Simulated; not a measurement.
Program: an electronic-structure code.

The input (input.yaml):

```yaml
crystal:
  periodic: [false, false, false]
  atoms:
    - { symbol: Cl, position_ang: [-2.420205, -0.576925, 1.793729] }
    - { symbol: C, position_ang: [-1.129844, -0.284506, 0.71666] }
    - { symbol: "N", position_ang: [-1.175939, -0.40707, -0.515883] }
    - { symbol: C, position_ang: [0.144923, -0.055474, -1.01327] }
    - { symbol: C, position_ang: [0.944568, 0.301368, 0.259188] }
    - { symbol: O, position_ang: [-0.004653, 0.104884, 1.301959] }
    - { symbol: H, position_ang: [0.072691, 0.77938, -1.710355] }
    - { symbol: H, position_ang: [0.576039, -0.89633, -1.556706] }
    - { symbol: H, position_ang: [1.280237, 1.335629, 0.288629] }
    - { symbol: H, position_ang: [1.795183, -0.352258, 0.439049] }
basis:
  gaussian: { orbitals: def2-SVP }
hamiltonian:
  xc: hf
neb:
  order_check: false
  images: 0
  f_tol: 0.05
  max_iterations: 8
  optimiser: fire
  climbing: immediate
  final_atoms:
    - { symbol: Cl, position_ang: [-2.51987714, 0.12061445, 1.6761183] }
    - { symbol: C, position_ang: [-1.01079927, -0.06349176, 0.82397695] }
    - { symbol: "N", position_ang: [-0.94963365, 0.0681681, -0.39559165] }
    - { symbol: C, position_ang: [0.3307322, -0.06873572, -1.05134991] }
    - { symbol: C, position_ang: [1.3041447, 1.01532519, -0.83992395] }
    - { symbol: O, position_ang: [0.00603425, -0.36948686, 1.62136829] }
    - { symbol: H, position_ang: [0.16652248, -0.0456601, -2.13957955] }
    - { symbol: H, position_ang: [0.78289701, -1.04893151, -0.85163424] }
    - { symbol: H, position_ang: [-0.23657526, -0.35360755, 2.53517232] }
    - { symbol: H, position_ang: [2.20955469, 0.69450375, -1.37555655] }
  initial_path:
    images:
      - { positions_ang: [[-2.420205, -0.576925, 1.793729], [-1.129844, -0.284506, 0.71666], [-1.175939, -0.40707, -0.515883], [0.144923, -0.055474, -1.01327], [0.944568, 0.301368, 0.259188], [-0.004653, 0.104884, 1.301959], [0.072691, 0.77938, -1.710355], [0.576039, -0.89633, -1.556706], [1.280237, 1.335629, 0.288629], [1.795183, -0.352258, 0.439049]] }
      - { positions_ang: [[-2.40168918, -0.55250164, 1.79714655], [-1.11993194, -0.2681315, 0.71837015], [-1.19751783, -0.38117466, -0.52617685], [0.15144697, -0.06470801, -1.03025141], [0.94152004, 0.31800853, 0.21783608], [0.02905546, 0.09864055, 1.28408674], [0.08820122, 0.74076349, -1.75441571], [0.56289236, -0.93046764, -1.53583393], [1.2096557, 1.28523332, 0.45344449], [1.8193672, -0.29696444, 0.3787939]] }
      - { positions_ang: [[-2.38317335, -0.52807829, 1.8005641], [-1.11001988, -0.25175699, 0.7200803], [-1.21909667, -0.35527931, -0.53647071], [0.15797095, -0.07394201, -1.04723282], [0.93847209, 0.33464906, 0.17648416], [0.06276391, 0.0923971, 1.26621449], [0.10371144, 0.70214698, -1.79847643], [0.54974572, -0.96460528, -1.51496186], [1.1390744, 1.23483764, 0.61825997], [1.84355141, -0.24167088, 0.3185388]] }
      - { positions_ang: [[-2.36465753, -0.50365493, 1.80398165], [-1.10010782, -0.23538249, 0.72179045], [-1.2406755, -0.32938397, -0.54676456], [0.16449492, -0.08317602, -1.06421423], [0.93542413, 0.35128958, 0.13513224], [0.09647237, 0.08615365, 1.24834223], [0.11922166, 0.66353046, -1.84253714], [0.53659908, -0.99874292, -1.49408979], [1.06849309, 1.18444195, 0.78307546], [1.86773561, -0.18637732, 0.25828369]] }
      - { positions_ang: [[-2.3461417, -0.47923158, 1.8073992], [-1.09019577, -0.21900799, 0.7235006], [-1.26225434, -0.30348863, -0.55705842], [0.17101889, -0.09241002, -1.08119564], [0.93237617, 0.36793011, 0.09378033], [0.13018082, 0.0799102, 1.23046997], [0.13473188, 0.62491395, -1.88659785], [0.52345244, -1.03288056, -1.47321772], [0.99791179, 1.13404627, 0.94789095], [1.89191981, -0.13108376, 0.19802859]] }
      - { positions_ang: [[-2.32762588, -0.45480822, 1.81081675], [-1.08028371, -0.20263349, 0.72521074], [-1.28383317, -0.27759328, -0.56735227], [0.17754286, -0.10164403, -1.09817706], [0.92932821, 0.38457064, 0.05242841], [0.16388928, 0.07366675, 1.21259772], [0.1502421, 0.58629744, -1.93065856], [0.5103058, -1.0670182, -1.45234565], [0.92733049, 1.08365059, 1.11270644], [1.91610402, -0.0757902, 0.13777349]] }
      - { positions_ang: [[-2.36607613, -0.33972369, 1.78387706], [-1.06638682, -0.17480514, 0.74496399], [-1.21699327, -0.20844101, -0.53300015], [0.20818073, -0.09506237, -1.08881163], [1.00429151, 0.51072155, -0.12604206], [0.13231827, -0.01496397, 1.29435183], [0.15349818, 0.45990593, -1.97244276], [0.56482404, -1.06340086, -1.33220337], [0.69454934, 0.79619896, 1.39719961], [1.97479415, 0.07826859, -0.16489252]] }
      - { positions_ang: [[-2.40452639, -0.22463915, 1.75693737], [-1.05248993, -0.14697679, 0.76471723], [-1.15015336, -0.13928873, -0.49864803], [0.2388186, -0.0884807, -1.0794462], [1.07925481, 0.63687246, -0.30451254], [0.10074727, -0.1035947, 1.37610594], [0.15675425, 0.33351442, -2.01422696], [0.61934228, -1.05978352, -1.21206109], [0.46176819, 0.50874733, 1.68169279], [2.03348429, 0.23232738, -0.46755853]] }
      - { positions_ang: [[-2.44297664, -0.10955462, 1.72999768], [-1.03859304, -0.11914845, 0.78447047], [-1.08331346, -0.07013645, -0.4642959], [0.26945646, -0.08189904, -1.07008077], [1.1542181, 0.76302337, -0.48298301], [0.06917626, -0.19222542, 1.45786006], [0.16001033, 0.20712292, -2.05601115], [0.67386053, -1.05616618, -1.0919188], [0.22898704, 0.2212957, 1.96618597], [2.09217442, 0.38638617, -0.77022453]] }
      - { positions_ang: [[-2.48142689, 0.00552992, 1.70305799], [-1.02469615, -0.0913201, 0.80422371], [-1.01647355, -0.00098418, -0.42994378], [0.30009433, -0.07531738, -1.06071534], [1.2291814, 0.88917428, -0.66145348], [0.03760526, -0.28085614, 1.53961417], [0.1632664, 0.08073141, -2.09779535], [0.72837877, -1.05254885, -0.97177652], [-0.00379411, -0.06615592, 2.25067914], [2.15086456, 0.54044496, -1.07289054]] }
      - { positions_ang: [[-2.51987714, 0.12061445, 1.6761183], [-1.01079927, -0.06349176, 0.82397695], [-0.94963365, 0.0681681, -0.39559165], [0.3307322, -0.06873572, -1.05134991], [1.3041447, 1.01532519, -0.83992395], [0.00603425, -0.36948686, 1.62136829], [0.16652248, -0.0456601, -2.13957955], [0.78289701, -1.04893151, -0.85163424], [-0.23657526, -0.35360755, 2.53517232], [2.20955469, 0.69450375, -1.37555655]] }
```

Run as:

```bash
$ dft run input.yaml --threads 2 --pin off --max-ram 3072MiB --backend cpu --events-out ev --progress --plain --runs-dir out
```

Does this input run?

The program refused the input.

```
Error: 2 input errors — fix all and re-run
  1. invalid value for `neb.images`: must be ≥ 1; got 0
  2. invalid value for `neb.initial_path`: its number of entries is 11 where neb.images is 0 — a listed band holds both endpoints and every movable image in path order, neb.images + 2 = 2 entries, and is never re-spaced: set neb.images to 9, or list 2 entries
```

Run time: the run behind this (10 atoms in its input) lasted 0.03 s of wall time on 2 threads of Arm Neoverse V1. The host was shared with other jobs. The program was a development build.
